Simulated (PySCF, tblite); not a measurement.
Isomers of C3H5N3. Calculated harmonic vibrations of the isolated species, GFN2-xTB (tblite), most abundant isotopes, no scaling. Errors from tens to a few hundred cm⁻¹ against measured bands are possible. One conformer each.

Electronic energies: PBE0/pcSseg-1 single points on the GFN2-xTB geometries (PySCF, gas phase).

```tsv
SMILES	electronic energy, lowest = 0 (kcal/mol)
Cn1ccnn1	17.6
Cc1cnn[nH]1	13.2
Cn1cnnc1	9.3
Cn1cncn1	0.0
```

Question: How do GFN2-xTB zero-point energies change the relative energies?

Answer: 
| SMILES | ZPE (kcal/mol) | of it from modes above 1550 cm⁻¹ | electronic (kcal/mol) | with ZPE, lowest = 0 (kcal/mol) | lowest mode (cm⁻¹) | rings |
| --- | --- | --- | --- | --- | --- | --- |
| Cn1cncn1 | 53.3 | 22.0 | 0.0 | 0.0 | 7 | 1 |
| Cn1cnnc1 | 53.1 | 22.0 | 9.3 | 9.0 | 11i | 1 |
| Cc1cnn[nH]1 | 53.2 | 24.7 | 13.2 | 13.1 | 66 | 1 |
| Cn1ccnn1 | 53.0 | 22.0 | 17.6 | 17.3 | 84 | 1 |

The zero-point energies span 0.3 kcal/mol, from `Cn1ccnn1` to `Cn1cncn1`. Slightly imaginary modes are left out of the zero-point energy: `Cn1cnnc1` 10.6i cm⁻¹. The order is unchanged.

Question: And how do the electronic energies of GFN2-xTB itself compare?

Answer: `Cn1cncn1` 0.0; `Cn1cnnc1` 4.9; `Cc1cnn[nH]1` 17.6; `Cn1ccnn1` 16.3 kcal/mol, lowest = 0. Against the energies above, taken from the same isomer `Cn1cncn1`, the largest difference is 4.4 kcal/mol.

Wall-clock times with 11 atoms in the input, where recorded: PBE0/pcSseg-1 NMR shielding in PySCF (4 runs), 9.5 to 9.9 s each. They ran on one thread of AMD EPYC 9R14 or Arm Neoverse V1 (where recorded). Each time covers all that its run computed. Some hosts were shared, so the times are rough.
